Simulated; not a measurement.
Calculated with an electronic-structure code (gas phase, PBE0-D4/def2-TZVP geometries, no zero-point term in ΔE). CBS: MP2 limit from def2 TZ/QZ plus the TZ coupled-cluster correction, frozen cores. This one scheme is used for every species. Functionals use def2-TZVPP. Each species was taken in one conformer, which may not be the lowest.

Consider the hydrogenolysis of a C–O bond: `C/C(F)=C\O` + H₂ → `C=C(C)F` + H₂O.

| species | ωB97X-V energy (Eh) |
| --- | --- |
| `C/C(F)=C\O` | -292.39114 |
| H₂ | -1.17262 |
| `C=C(C)F` | -217.16878 |
| H₂O | -76.43446 |

(1) Work out ΔE.

Largest T1 diagnostic among the species: 0.012.

## Answers

(1) ΔE = (-217.16878) + (-76.43446) − (-292.39114) − (-1.17262) = -0.03948 Eh = -103.7 kJ/mol. CCSD(T)/CBS gives -114.4 kJ/mol.

From PBE to PBE0 (25 % exact exchange), in def2-TZVPP and without D4, ΔE moves by −8.1 kJ/mol. In def2-TZVPP, CCSD(T) changes the Hartree–Fock value by +13.3 kJ/mol (the triples alone add +4.5 kJ/mol) and MP2 changes it by +10.9 kJ/mol.

Wall times of runs on species here (2 to 10 atoms): PBE0-D4/def2-TZVP vibrational analysis (3 runs), 0.15 to 53 s each; CCSD(T)/def2-TZVPP single point (4 runs), 0.1 to 76 s each. They ran on 2 to 4 threads of Arm Neoverse V1 or Arm Neoverse V2 (where recorded). Some hosts were shared, and the program was a development build.
